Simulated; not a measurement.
An input:

```yaml
crystal:
  lattice:
    - [-1.9930860464, 1.9973479152, 1.6141013983]
    - [1.9973479152, -1.9930860464, 1.6141013983]
    - [1.9920025308, 1.9920025308, -1.6089352973]
  atoms:
    - { symbol: Pa, position: [0.0, 0.0, 0.0] }
hamiltonian:
  xc: pbesol
  pseudopotentials:
    kind: paw
    paw:
      Pa: "pseudopotentials/Pa.paw"
basis:
  ecutwfc: 420
  fft_grid_basis: typed
kpoints:
  mp_grid: { grid: [20, 20, 18], shift: [0, 0, 0] }
magnetization:
  spin_polarized: false
scf:
  occupations: { method: fermi_dirac, width: 0.1 }
```

Terminal output

```
Warning: the record states the generating functional pbe (its physics header spells it `PBE`), which answers neither for hamiltonian.xc's functional nor for the pbesol family's — results may be inconsistent (PPs are generated against a specific XC)
band count auto-derived: 16 (N_el = 13.0; filled up to band 7; 11 by the electrons, moments and atoms)
Engine: dft, aarch64-unknown-linux-gnu
Pseudopotentials: kind: paw
Pseudopotential: Pa, paw, valence charge 13, recommended cutoff 420 eV (normal) 
Functional definition: PBEsol
  exchange = pbesol_x
  correlation = pbesol_c
Crystal: 1 atoms, lattice volume = 25.688 Å³
Basis set: ecut = 420 eV, 521 PW (Γ)
Bands: 16, of which v1, the nominal top of the filled ones, is band 7 counted from 1 (6 counted from 0)
Symmetry: 4 space group operations
Space group: C2/m (ITA 12), of the structure as read, at distance tolerance 3.0e-5 Å
k-points: 1902 of 7200
Non-local potential: Pa, projectors of the file, l = 0: 3, l = 1: 2, l = 2: 2, l = 3: 3
PAW form: soft (Blöchl's): semilocal exchange-correlation on the pseudo side does not see the compensation charge
PAW frozen core: Pa, regenerated for the run's functional, and the local potential with it (the file was generated under x = pbe(κ = 0.804, μ = 0.2195149727645171), c = pbe(β = 0.06672455060314922))
PAW one-centre angular grid: Pa, 590 points (default); XC on 64 Gauss nodes
Initial density: superposition of atomic densities (neutral atoms: chi_scale 0, normalization atom), corrected by the library's trained network
Initial wavefunctions: pseudopotential atomic-orbital guess
Functional: x = pbesol(κ = 0.804, μ = 0.12345679012345678), c = pbesol(β = 0.046)
SCF iter   1: F=—  HF=-13466.862608 eV  |F-HF|=—  |Δ(HF+E_count)|=         —  Δρ=1.05e-2  dr2=7.94e-3  ethr=1.77e-3  ⟨swp⟩=5.7  Hψ=174049  notcnv=0
SCF iter   2: F=—  HF=-13466.864364 eV  |F-HF|=—  |Δ(HF+E_count)|=   1.76e-3  Δρ=6.01e-3  dr2=2.79e-3  ethr=6.11e-5  ⟨swp⟩=1.0  Hψ=45749  notcnv=0
SCF iter   3: F=—  HF=-13466.865221 eV  |F-HF|=—  |Δ(HF+E_count)|=   8.57e-4  Δρ=4.13e-4  dr2=3.55e-5  ethr=2.15e-5  ⟨swp⟩=1.0  Hψ=30508  notcnv=0
SCF iter   4: F=—  HF=-13466.865208 eV  |F-HF|=—  |Δ(HF+E_count)|=   1.30e-5  Δρ=1.32e-4  dr2=3.91e-6  ethr=2.73e-7  ⟨swp⟩=2.2  Hψ=41975  notcnv=0
SCF iter   5: F=—  HF=-13466.865206 eV  |F-HF|=—  |Δ(HF+E_count)|=   1.32e-6  Δρ=2.46e-5  dr2=1.31e-7  ethr=3.01e-8  ⟨swp⟩=1.5  Hψ=34623  notcnv=0
SCF iter   6: F=-13466.865206 eV  HF=-13466.865206 eV  |F-HF|=1.69e-9  |Δ(HF+E_count)|=   2.60e-8  Δρ=4.25e-6  dr2=2.84e-9  ethr=7.69e-10  ⟨swp⟩=2.1  Hψ=50896  notcnv=0
SCF 1 converged in 6 iterations: F = -13466.865206 eV  dr2 = 2.84e-9
SCF converged after 6 iterations
Free energy (F): -13466.865206 eV
Harris-Foulkes:  -13466.865206 eV  (|F-HF|=1.69e-9)
Internal energy: -13466.782830 eV  (E = F + TS)
E sigma→0 (E₀):  -13466.824018 eV
Entropy (-TS):   -0.082377 eV (-82.377 meV/atom)
Fermi energy:    19.291225 eV
--- Per-component energies (eV) ---
  E_band       = 52.316390
  E_kinetic    = 250.361095
  E_local      = -301.965298  (includes V_loc(G=0)·N_el)
  E_nonlocal   = 191.716329
  E_hartree    = 97.076539
  E_xc         = -234.738864
  E_vxc        = -179.882616  (∫ρ·V_xc dr)
  E_paw        = -12280.555786  (= ΣΔE_a)
  E_vpaw       = -102.067018  (= ΣTr[D̂ρ^β])
  E_aug_tail   = 0.000004  (compensation charges beyond the density's cutoff)
  E_ewald      = -1188.834612
  E_core_change = 0.157762  (= ΣΔE_core)
  E_smearing   = -0.082377  (= −TS)
  E_closure    = 0.000000  (closes the sum)
  Σ components = -13466.865206   (vs F -13466.865206, Δ=0.00e0)
```

Timing: the run behind this took 13 s of wall time on 4 threads (processor not recorded). The program was a development build.
